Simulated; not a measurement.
`CNC(O)(F)F` and `NC(O)(F)F` differ in one atom or group.

PBE0-D4/def2-TZVP geometries, multiplicity 1. Each molecule was computed in one conformer, which needn't be the lowest.

```
                               property  `CNC(O)(F)F`
    HOMO–LUMO gap (PBE/def2-TZVPP) / eV          6.36
  HOMO–LUMO gap (B3LYP/def2-TZVPP) / eV          8.15
      LUMO energy (PBE/def2-TZVPP) / eV          0.06
HOMO–LUMO gap (ωB97M-V/def2-TZVPP) / eV         12.57
  HOMO energy (ωB97M-V/def2-TZVPP) / eV        -10.26
     HOMO energy (PBE0/def2-TZVPP) / eV         -7.85
```

Give the same properties after the change, and the shifts. (An estimate is asked.)

The calculation gave: 
```
                               property  `NC(O)(F)F`  shift
    HOMO–LUMO gap (PBE/def2-TZVPP) / eV         6.93   0.57
  HOMO–LUMO gap (B3LYP/def2-TZVPP) / eV         8.76   0.61
      LUMO energy (PBE/def2-TZVPP) / eV         0.07   0.01
HOMO–LUMO gap (ωB97M-V/def2-TZVPP) / eV        13.28   0.71
  HOMO energy (ωB97M-V/def2-TZVPP) / eV       -10.98  -0.72
     HOMO energy (PBE0/def2-TZVPP) / eV        -8.51  -0.66
```

The zero-point energy changes by -75.5 kJ/mol with -9 modes.

B3LYP here is the variant with VWN-RPA as its local correlation; programs differ in this.

Positive LUMOs are unbound, so they and the gaps depend on the basis.

Wall times of runs on species here (8 to 11 atoms): PBE0-D4/def2-TZVPP single point (2 runs), 3 to 3.2 s each; B97M-V/def2-TZVPP single point (2 runs), 8.5 to 9 s each; PBE0-D4/def2-TZVP relaxation (2 runs), 25 to 37 s each; PBE0-D4/def2-TZVP vibrational analysis (2 runs), 1.8 to 2.6 min each. They ran on 2 to 4 threads of Arm Neoverse V1 (where recorded). Some hosts were shared, and the program was a development build.
